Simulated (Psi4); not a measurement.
# C2F4 (tetrafluoroethylene) at DLPNO-MP2/def2-SVP (density fitting, density fitting for correlation, pno convergence tight, sweep point 3)

What is the energy change on altering one bond length of C2F4 (tetrafluoroethylene) at DLPNO-MP2/def2-SVP (density fitting, density fitting for correlation, pno convergence tight, sweep point 3)? 

The results are computed with Psi4 1.11.

## 1. The system as given

The species is C2F4 (6 atoms), meant as a singlet with charge 0. SMILES: `FC(F)=C(F)F`. The coordinates come from a PBE0-D4/def2-TZVP relaxation.

Bond lengths: F1–C2 1.310 Å, C2–F3 1.310 Å, C2–C4 1.320 Å, C4–F5 1.310 Å, C4–F6 1.310 Å. Angles: F1–C2–F3 113.3°, F1–C2–C4 123.4°, F3–C2–C4 123.4°, C2–C4–F5 123.4°, C2–C4–F6 123.4°, F5–C4–F6 113.3°.

## 2. A single-point energy at DLPNO-MP2/def2-SVP (density fitting, density fitting for correlation, pno convergence tight, sweep point 3)

The input, calc.in:

```
memory 1600 mb

molecule {
  F      2.20946778    -2.14389429    -1.33792610
  C      0.38266954    -1.20980266     0.04856596
  F     -0.63778257    -2.87351755     1.57281905
  C     -0.35602440     1.16936253    -0.07766774
  F      0.66423873     2.83326638    -1.60173186
  F     -2.18301162     2.10345415     1.30882431
  units au
  symmetry c1
}

set globals {
  basis           def2-SVP
  reference       rhf
  puream          true
  scf_type        df
  num_frozen_docc 6
  pno_convergence tight
}

E, wfn = energy('dlpno-mp2', return_wfn=True)
```

The run is started by

```
$ psi4 calc.in calc.out -n 1
```

calc.out:

```text
[...]
  Running in c1 symmetry.
[...]
  Nuclear repulsion =  245.555220822946922
[...]
  Multiplicity = 1
[...]
  Nalpha       = 24
  Nbeta        = 24
[...]
    Number of basis functions: 84
[...]
   @DF-RHF iter   1:  -472.96035156793926   -4.11879e-01   5.28586e-03 DIIS/ADIIS
[...]
    Orbital Energies [Eh]
    ---------------------
    Doubly Occupied:
       1A    -26.361665     2A    -26.361557     3A    -26.361512
       4A    -26.361460     5A    -11.450881     6A    -11.449153
       7A     -1.713655     8A     -1.697137     9A     -1.647346
      10A     -1.635613    11A     -1.096741    12A     -0.917208
      13A     -0.872632    14A     -0.850073    15A     -0.811849
      16A     -0.798163    17A     -0.769350    18A     -0.743174
      19A     -0.719717    20A     -0.713580    21A     -0.698636
      22A     -0.682426    23A     -0.679562    24A     -0.404613
[...]
  @DF-RHF Final Energy:  -473.03700777671639
   => Energetics <=
    Nuclear Repulsion Energy =            245.5552208229469215
    One-Electron Energy =               -1145.5890464532383248
    Two-Electron Energy =                 426.9968178535750098
    Total Energy =                       -473.0370077767163934
[...]
 Multipole Moments:
 ------------------------------------------------------------------------------------
     Multipole            Electronic (a.u.)      Nuclear  (a.u.)        Total (a.u.)
 ------------------------------------------------------------------------------------
 L = 1.  Multiply by 2.5417464519 to convert [e a0] to [Debye]
 Dipole X            :          0.0001515            0.0000453            0.0001968
 Dipole Y            :         -0.0000782           -0.0000226           -0.0001009
 Dipole Z            :         -0.0001146           -0.0000226           -0.0001373
 Magnitude           :                                                    0.0002603
[...]
  @LMP2 iter   5:  -0.979131629187 -6.371e-07  7.388e-07
[...]
```

Run time: 5.7 s. Hardware: 1 thread of Intel Xeon Platinum 8259CL at 2.50GHz (Skylake/Cascade Lake), shared host; peak memory 0.41 GiB.

## 3. The distorted shape

The input, job.inp:

```
memory 1600 MB

molecule mol {
  0 1
  F      1.69936645    -2.97579708    -0.57593750
  C     -0.12743179    -2.04170546     0.81055456
  F     -1.14788390    -3.70542034     2.33480765
  C     -0.86612573     0.33745973     0.68432085
  F      0.66423873     2.83326638    -1.60173186
  F     -2.69311295     1.27155136     2.07081291
  units bohr
  symmetry c1
}

set {
  puream          true
  scf_type        df
  num_frozen_docc 6
  pno_convergence tight
}

energy("dlpno-mp2/def2-SVP")
```

The run is started by

```
$ psi4 -i job.inp -o job.out -n 1
```

job.out:

```text
[...]
  Running in c1 symmetry.
[...]
  Nuclear repulsion =  227.884536253423875
[...]
  Multiplicity = 1
[...]
  Nalpha       = 24
  Nbeta        = 24
[...]
    Number of basis functions: 84
[...]
   @DF-RHF iter   1:  -472.71978801950462   -8.82026e-01   6.96886e-03 DIIS/ADIIS
[...]
    Orbital Energies [Eh]
    ---------------------
    Doubly Occupied:
       1A    -26.405955     2A    -26.404316     3A    -26.391701
       4A    -26.283535     5A    -11.510680     6A    -11.495547
       7A     -1.742473     8A     -1.706135     9A     -1.674955
      10A     -1.467030    11A     -1.131470    12A     -0.937014
      13A     -0.876498    14A     -0.858792    15A     -0.831707
      16A     -0.784847    17A     -0.772496    18A     -0.746885
      19A     -0.742845    20A     -0.719781    21A     -0.612897
      22A     -0.609014    23A     -0.559974    24A     -0.458562
[...]
  @DF-RHF Final Energy:  -472.88199937557863
   => Energetics <=
    Nuclear Repulsion Energy =            227.8845362534238745
    One-Electron Energy =               -1110.0828538311930060
    Two-Electron Energy =                 409.3163182021904731
    Total Energy =                       -472.8819993755786300
[...]
 Multipole Moments:
 ------------------------------------------------------------------------------------
     Multipole            Electronic (a.u.)      Nuclear  (a.u.)        Total (a.u.)
 ------------------------------------------------------------------------------------
 L = 1.  Multiply by 2.5417464519 to convert [e a0] to [Debye]
 Dipole X            :         -0.2651279           -0.0610730           -0.3262009
 Dipole Y            :         -0.7566643           -0.0996979           -0.8563622
 Dipole Z            :          0.5073361            0.0912758            0.5986119
 Magnitude           :                                                    1.0945773
[...]
  @LMP2 iter   6:  -1.014003709453 -8.829e-08  6.168e-07
[...]
```

It took 5.7 s on 1 thread of Intel Xeon Platinum 8259CL at 2.50GHz (Skylake/Cascade Lake), shared host; peak memory 0.4 GiB.

## 4. Summary of results

Level: DLPNO-MP2/def2-SVP (density fitting, density fitting for correlation, pno convergence tight, sweep point 3), 6 core orbitals frozen.

| quantity | value |
| --- | --- |
| first shape: total energy | -474.01614 Eh |
| first shape: HOMO energy (Hartree–Fock orbitals) | -11.01 eV |
| first shape: LUMO energy (Hartree–Fock orbitals) | 5.08 eV |
| first shape: HOMO–LUMO gap (Hartree–Fock orbitals) | 16.09 eV |
| first shape: correlation energy (6 core orbitals frozen) | -979.1 mEh |
| distorted shape: total energy | -473.89601 Eh |
| distorted shape: HOMO energy (Hartree–Fock orbitals) | -12.48 eV |
| distorted shape: LUMO energy (Hartree–Fock orbitals) | 0.30 eV |
| distorted shape: HOMO–LUMO gap (Hartree–Fock orbitals) | 12.78 eV |
| distorted shape: correlation energy (6 core orbitals frozen) | -1014.0 mEh |
| energy change with the C4–F5 bond stretched from 1.310 to 1.966 Å | 3.269 eV |

In words: With the C4–F5 bond stretched from 1.310 to 1.966 Å the energy rises by 3.27 eV (315 kJ/mol). The first shape isn't relaxed at this level, so the change isn't measured from a minimum.
